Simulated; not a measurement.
A geometry optimisation was started from the structure below. S2, multiplicity 3.

```xyz
2

S      0.7858    -0.0171     0.0173
S     -0.7858     0.0171    -0.0173
```
Charge 0, spin multiplicity 3.

Question: Where does a relaxation with B3LYP (VWN5)/def2-TZVP, unrestricted take it?

Answer: After 5 energy evaluations the energy has fallen by 288.3 kJ/mol and the intended bonds are there. The end point (D∞h): minimum.

Final geometry:
```xyz
2

S      0.9517    -0.0207     0.0210
S     -0.9517     0.0207    -0.0210
```

No other multiplicity that converged ends lower. At the end point <S²> = 2.01. Bonds are judged by distance (1.2 times the sum of covalent radii, 1.32 for bridging hydrogen, 1.5 where pieces are held stiffly; atoms across a flat four-ring of two O, N, S or halogen bridges, and doubly bridged s-block atoms, are not joined).
